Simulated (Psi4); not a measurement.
**CH4BN− (SMILES [H]/N=C/[BH2-]): UPBE0/6-31+G(d) (spherical functions)**

Aim: energy and forces of CH4BN−. 

Program for the calculation: Psi4 1.11.

2 further runs of the same task are left out: 1 that didn't finish, 1 set aside as unsound or not needed.

## (1) The system as given

The species is CH4BN− (7 atoms), meant as a doublet with charge -1. As SMILES, `[H]/N=C/[BH2-]`. Geometry: relaxed at GFN2-xTB.

Bond lengths: B1–C2 1.492 Å, C2–N3 1.338 Å, B1–H4 1.195 Å, B1–H5 1.208 Å, C2–H6 1.124 Å, N3–H7 1.032 Å. Angles: B1–C2–N3 126.5°, B1–C2–H6 116.6°, N3–C2–H6 116.9°, C2–B1–H4 123.7°, C2–B1–H5 119.3°, C2–N3–H7 111.7°, H4–B1–H5 117.0°.

## (2) Energy and gradient at UPBE0/6-31+G(d) (spherical functions)

job.dat reads:

```
memory 1600 mb

molecule system {
  -1 2
  B     -0.883400     0.339750    -0.602150
  C      0.302150     0.034770     0.251580
  N      0.909370    -1.151110     0.377660
  H     -1.434550    -0.471460    -1.285810
  H     -1.328490     1.462600    -0.617680
  H      0.727020     0.888520     0.846320
  H      1.707900    -1.103070     1.030090
  symmetry c1
  no_reorient
  no_com
}

set globals {
  basis 6-31+G*
  reference uks
  puream true
  e_convergence 1e-09
  d_convergence 1e-08
  scf_type pk
  dft_radial_points 99
  dft_spherical_points 590
  maxiter 200
}

e_tot, wfn = gradient('pbe0', return_wfn=True)
```

On the command line:

```bash
$ psi4 -n 1 job.dat job.out
```

job.out:

```text
[...]
  Running in c1 symmetry.
[...]
  Nuclear repulsion =   56.828101031965019
[...]
  Multiplicity = 2
[...]
  Nalpha       = 12
  Nbeta        = 11
[...]
    Number of basis functions: 62
[...]
   @UKS iter   1:  -119.50065709699939   -4.15188e-01   1.33094e-02 ADIIS/DIIS
[...]
   @UKS iter  14:  -119.92940757766648   -1.17808e-11   9.08149e-09 DIIS
[...]
   @S^2 Observed:                7.628804055E-01
[...]
    Orbital Energies [Eh]
    ---------------------
    Alpha Occupied:
       1A    -14.175860     2A    -10.036452     3A     -6.522281
       4A     -0.691600     5A     -0.427908     6A     -0.286921
       7A     -0.276658     8A     -0.156021     9A     -0.138940
      10A     -0.119891    11A     -0.062967    12A      0.034192
    Alpha Virtual:
      13A      0.142768    14A      0.172445    15A      0.173317
      16A      0.182459    17A      0.195873    18A      0.224046
      19A      0.237557    20A      0.279441    21A      0.301127
      22A      0.316330    23A      0.334945    24A      0.336632
      25A      0.364512    26A      0.411109    27A      0.445193
[...]
  @UKS Final Energy:  -119.92940757766648
   => Energetics <=
    Nuclear Repulsion Energy =             56.8281010319650193
    One-Electron Energy =                -278.1766574488288484
    Two-Electron Energy =                 114.9886259829900723
    DFT Exchange-Correlation Energy =     -13.5694771437927209
    Empirical Dispersion Energy =           0.0000000000000000
    VV10 Nonlocal Energy =                  0.0000000000000000
    Total Energy =                       -119.9294075776664812
[...]
 Multipole Moments:
 ------------------------------------------------------------------------------------
     Multipole            Electronic (a.u.)      Nuclear  (a.u.)        Total (a.u.)
 ------------------------------------------------------------------------------------
 L = 1.  Multiply by 2.5417464519 to convert [e a0] to [Debye]
 Dipole X            :         -5.7384353            6.4881290            0.7496937
 Dipole Y            :         10.8167998          -10.1550292            0.6617706
 Dipole Z            :         -1.3097101            2.1075549            0.7978447
 Magnitude           :                                                    1.2792721
[...]
  -Total Gradient:
     Atom            X                  Y                   Z
    ------   -----------------  -----------------  -----------------
       1        0.007874824087    -0.006384800185     0.004290034422
       2       -0.018764656468     0.002042139361    -0.014147753865
       3       -0.001276067067     0.002497522437    -0.000386084639
       4        0.003189572373     0.007992796840     0.004960515437
       5        0.001844081690    -0.006285779062    -0.000403335722
       6        0.002339735967     0.004252478241     0.003042300807
       7        0.004792464922    -0.004114574440     0.002644214387
[...]
```

Run time: 25 s. Hardware: 1 thread of Intel Xeon at 2.60GHz (Ice Lake), shared host; peak memory 0.93 GiB.

## (3) Summary of results

At UPBE0/6-31+G* (spherical functions):

| quantity | value |
| --- | --- |
| total energy | -119.92941 Eh |
| HOMO energy (highest over α and β) | 0.93 eV |
| LUMO energy (lowest over α and β) | 3.84 eV |
| ⟨S²⟩ | 0.763 |
| largest force on an atom | 1.213 eV/Å |

What this shows: The largest force is 1.21 eV/Å: the shape isn't a stationary point for this species at this level. The HOMO lies at positive energy, 0.93 eV; only total energies tell whether the electron is bound.
